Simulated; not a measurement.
Input (PBE-QIDH/def2-TZVPD):

Input:
```yaml
crystal:
  periodic: [false, false, false]
  atoms:
    - {symbol: C, position_ang: [-0.04566875, -0.39730660, 0.75842068]}
    - {symbol: N, position_ang: [-0.06068296, 0.82151507, 0.08928388]}
    - {symbol: C, position_ang: [-0.09709549, -0.43786549, -0.70192434]}
    - {symbol: H, position_ang: [0.80979662, 1.34633935, 0.06235923]}
    - {symbol: H, position_ang: [-1.03269690, -0.61561274, -1.21833865]}
    - {symbol: H, position_ang: [0.71084104, -0.74816657, 1.44822405]}
    - {symbol: H, position_ang: [0.79342538, -0.72213289, -1.25620991]}
basis:
  gaussian:
    orbitals: def2-TZVPD
hamiltonian:
  xc: {name: PBE-QIDH}
magnetization: {spin_polarized: true, initial_magnetization: 1}
correlation: {electrons: outside_noble_gas}
```

Output:

```
Functional definition: PBE-QIDH
integrals: 0.15 GiB planned
1010 factors; integrals over basis functions are off by at most 1.3e-3 eV
mean field: 0.69 GiB planned
mean field evaluation 1: about -3614.4541 eV, gradient 2.3e1 eV
mean field evaluation 2: about -3614.4980 eV, gradient 2.3e1 eV
mean field evaluation 4: about -3616.9701 eV, gradient 2.7e0 eV
mean field evaluation 8: about -3617.0267 eV, gradient 1.9e-1 eV
mean field evaluation 16: about -3617.0278 eV, gradient 1.2e-3 eV
mean field -3617.02778952 eV, -132.9233195554 hartree, gradient 3.1e-6 eV, S^2 0.757211; 0 other end points of the search recorded, 0 dependent functions left out
3 core orbitals not correlated
reference -3617.02780053 eV, -132.9233199599 hartree; 9, 8 occupied and 135, 136 virtual orbitals, 1010 factors
second order -15.54666581 eV of doubles, -0.00000000 eV of singles
Total energy: -3622.21002247 eV, -133.1137631035 hartree
```
